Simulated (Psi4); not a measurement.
# C2H3O (vinyloxy radical): UMP3/aug-cc-pVDZ

What is the vertical electron affinity of C2H3O (vinyloxy radical) at UMP3/aug-cc-pVDZ? 

The results are computed with Psi4 1.11.

3 further runs of the same task are left out: 3 set aside as unsound or not needed.

### 1 Starting point

C2H3O: 6 atoms, total charge 0, spin state doublet. SMILES: `C=C[O]`. Geometry: relaxed at PBE0-D4/def2-TZVP.

Bond lengths: C1–C2 1.420 Å, C2–O3 1.226 Å, C1–H4 1.083 Å, C1–H5 1.083 Å, C2–H6 1.106 Å. Angles: C1–C2–O3 123.0°, C1–C2–H6 116.8°, O3–C2–H6 120.2°, C2–C1–H4 119.3°, C2–C1–H5 121.1°, H4–C1–H5 119.6°.

### 2 A single-point energy at UMP3/aug-cc-pVDZ

Contents of c2h3o.xyz:

```xyz
6
C2H3O
C     -0.535600     0.055800    -0.481000
C      0.531200    -0.055700     0.450000
O      0.984900    -1.132800     0.821000
H     -0.977900    -0.844800    -0.889800
H     -0.912600     1.024000    -0.787600
H      0.952100     0.889600     0.841100
```

Contents of run_ase.py:

```python
import numpy as np
from ase.calculators.psi4 import Psi4
from ase.io import read

mol = read('c2h3o.xyz')
calc = Psi4(atoms=mol, method='mp3', basis='aug-cc-pVDZ', memory='1600MB', num_threads=1, charge=0, multiplicity=2, label='c2h3o', reference='uhf')
calc.psi4.set_options({'puream': True, 'e_convergence': 1e-09, 'd_convergence': 1e-08, 'scf_type': 'pk', 'num_frozen_docc': 3, 'maxiter': 200, 'mp_type': 'conv'})
mol.calc = calc

print(f'energy: {mol.get_potential_energy():.6f} eV')
```

The run is started by

```
$ python run_ase.py
```

c2h3o.dat:

```text
[...]
  Running in c1 symmetry.
[...]
  Nuclear repulsion =   63.818565126518301
[...]
  Multiplicity = 2
[...]
  Nalpha       = 12
  Nbeta        = 11
[...]
    Number of basis functions: 96
[...]
   @UHF iter   1:  -152.22501526857889   -8.76360e-01   4.12170e-03 ADIIS/DIIS
[...]
   @UHF iter  16:  -152.32288965507314   -2.01794e-12   4.28450e-09 DIIS
[...]
   @S^2 Observed:                9.111242265E-01
[...]
    Orbital Energies [Eh]
    ---------------------
    Alpha Occupied:
       1A    -20.601462     2A    -11.316880     3A    -11.277299
       4A     -1.432813     5A     -1.040685     6A     -0.800546
       7A     -0.696555     8A     -0.652936     9A     -0.622815
      10A     -0.585503    11A     -0.461983    12A     -0.420168
    Alpha Virtual:
      13A      0.034369    14A      0.047059    15A      0.055594
      16A      0.101206    17A      0.108678    18A      0.113260
      19A      0.121930    20A      0.149919    21A      0.162890
      22A      0.178637    23A      0.194532    24A      0.208948
      25A      0.233057    26A      0.261191    27A      0.270749
[...]
  @UHF Final Energy:  -152.32288965507314
   => Energetics <=
    Nuclear Repulsion Energy =             63.8185651265183012
    One-Electron Energy =                -333.2524660256759717
    Two-Electron Energy =                 117.1110112440845086
    Total Energy =                       -152.3228896550731406
  UHF NO Occupations:
  HONO-2 :   10  A 1.9972364
  HONO-1 :   11  A 1.9222120
[...]
 Multipole Moments:
 ------------------------------------------------------------------------------------
     Multipole            Electronic (a.u.)      Nuclear  (a.u.)        Total (a.u.)
 ------------------------------------------------------------------------------------
 L = 1.  Multiply by 2.5417464519 to convert [e a0] to [Debye]
 Dipole X            :          1.2818464           -1.8412631           -0.5594167
 Dipole Y            :         -1.2638164            2.1124940            0.8486776
 Dipole Z            :          1.0914043           -1.5604870           -0.4690827
 Magnitude           :                                                    1.1194817
[...]
	SCS-MP2 Total Energy (a.u.)        :  -152.74091439903194
	SOS-MP2 Total Energy (a.u.)        :  -152.73663905227221
[...]
	SOS-PI-MP2 Total Energy (a.u.)     :  -152.76846592897985
[...]
	MP2 Total Energy (a.u.)            :  -152.74946509255136
[...]
	SCS-MP3 Total Energy (a.u.)        :  -152.74707093636241
[...]
	MP3 Total Energy (a.u.)            :  -152.77409124187326
[...]
```

The script printed:

```text
energy: -4157.194771 eV
```

Run time: 25 s. Hardware: 1 thread of Intel Xeon Platinum 8259CL at 2.50GHz (Skylake/Cascade Lake), shared host; peak memory 1 GiB.

### 3 The singlet anion at the same level

Contents of input.inp:

```
memory 1600 MB

molecule molecule1 {
  -1 1
  C     -0.535600     0.055800    -0.481000
  C      0.531200    -0.055700     0.450000
  O      0.984900    -1.132800     0.821000
  H     -0.977900    -0.844800    -0.889800
  H     -0.912600     1.024000    -0.787600
  H      0.952100     0.889600     0.841100
  units angstrom
  symmetry c1
  no_reorient
  no_com
}

set globals {
  basis           aug-cc-pVDZ
  reference       rhf
  puream          true
  e_convergence   1e-09
  d_convergence   1e-08
  scf_type        pk
  num_frozen_docc 3
  mp_type         conv
}

e, wfn = energy('mp3', return_wfn=True)
```

The run is started by

```
$ psi4 -i input.inp -o input.out -n 1
```

input.out:

```text
[...]
  Running in c1 symmetry.
[...]
  Nuclear repulsion =   63.818565126518301
[...]
  Multiplicity = 1
[...]
  Nalpha       = 12
  Nbeta        = 12
[...]
    Number of basis functions: 96
[...]
   @RHF iter   1:  -152.14156588510727   -7.92911e-01   6.03630e-03 DIIS/ADIIS
[...]
   @RHF iter  12:  -152.32554660055683   -3.48166e-11   9.05066e-09 DIIS
[...]
    Orbital Energies [Eh]
    ---------------------
    Doubly Occupied:
       1A    -20.285172     2A    -11.087277     3A    -10.980582
       4A     -1.126493     5A     -0.742868     6A     -0.542214
       7A     -0.422688     8A     -0.370405     9A     -0.315838
      10A     -0.300636    11A     -0.173302    12A     -0.065844
[...]
  @RHF Final Energy:  -152.32554660055683
   => Energetics <=
    Nuclear Repulsion Energy =             63.8185651265183012
    One-Electron Energy =                -339.4615858449865300
    Two-Electron Energy =                 123.3174741179113880
    Total Energy =                       -152.3255466005568337
[...]
 Multipole Moments:
 ------------------------------------------------------------------------------------
     Multipole            Electronic (a.u.)      Nuclear  (a.u.)        Total (a.u.)
 ------------------------------------------------------------------------------------
 L = 1.  Multiply by 2.5417464519 to convert [e a0] to [Debye]
 Dipole X            :        -13.6098516           13.0663223           -0.5435293
 Dipole Y            :         16.3483824          -15.1045809            1.2438015
 Dipole Z            :        -10.8998211           10.4798542           -0.4199670
 Magnitude           :                                                    1.4208583
[...]
	SCS-MP2 Total Energy (a.u.)        :  -152.80876616863688
	SOS-MP2 Total Energy (a.u.)        :  -152.80266856908801
[...]
	SOS-PI-MP2 Total Energy (a.u.)     :  -152.83937025897501
[...]
	MP2 Total Energy (a.u.)            :  -152.82096136773455
[...]
	SCS-MP3 Total Energy (a.u.)        :  -152.81153593227262
[...]
	MP3 Total Energy (a.u.)            :  -152.83204042227749
[...]
```

Run time: 13 s. Hardware: 1 thread of Intel Xeon Platinum 8259CL at 2.50GHz (Skylake/Cascade Lake), shared host; peak memory 0.94 GiB.

### 4 Results

At UMP3/aug-cc-pVDZ, 3 core orbitals frozen:

| quantity | value |
| --- | --- |
| doublet C2H3O: total energy | -152.77409 Eh |
| doublet C2H3O: HOMO energy (Hartree–Fock orbitals) (highest over α and β) | -11.43 eV |
| doublet C2H3O: LUMO energy (Hartree–Fock orbitals) (lowest over α and β) | 0.94 eV |
| doublet C2H3O: correlation energy (3 core orbitals frozen) | -451.2 mEh |
| doublet C2H3O: ⟨S²⟩ of the reference determinant | 0.911 |
| singlet anion: total energy | -152.83204 Eh |
| singlet anion: HOMO energy (Hartree–Fock orbitals) | -1.79 eV |
| singlet anion: LUMO energy (Hartree–Fock orbitals) | 4.27 eV |
| singlet anion: HOMO–LUMO gap (to an unbound level, set by the basis) | 6.06 eV |
| singlet anion: correlation energy (3 core orbitals frozen) | -506.5 mEh |
| vertical electron affinity (to the singlet anion) | 1.577 eV |

**Reading.** At fixed nuclei the extra electron is bound by 1.58 eV (152 kJ/mol). ⟨S²⟩ (doublet C2H3O) is 0.91 where a pure doublet has 0.75: the reference is spin-contaminated.
